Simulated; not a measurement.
Molecule: CF2, net charge 0, singlet state. SMILES: [C](F)F
Structure (B3LYP-D3(BJ)/def2-TZVP minimum search):
```
C
F 1 1.3036
F 1 1.3036 2 104.75
```

Property: vertical ionisation energy (to the doublet state of charge +1; each state is the SCF solution reached for its spin; for the singlet the Hartree-Fock reference is unstable and T1 is 0.017), in eV. Cores are frozen in the correlated levels unless marked. Open shells are spin-unrestricted. Spin-orbit coupling is left out. Non-relativistic. CBS marks a two-point X^-3 extrapolation of the correlation energy; Hartree-Fock from the larger set. [CCSD(T)-MP2]/basis is that difference in the basis named.

RI-MP2/CBS(aug-cc-pVTZ,aug-cc-pVQZ)+[CCSD(T)-MP2]/aug-cc-pVTZ gives 12.32 eV.

Task: Another calculation gave 12.25 eV. Which level was it?
A. r2SCAN/def2-TZVPD
B. B2PLYP/def2-TZVPD
C. CAM-B3LYP/def2-TZVPD

Result: C, CAM-B3LYP/def2-TZVPD. The others give 12.06 (B2PLYP), 11.82 (r2SCAN) eV.
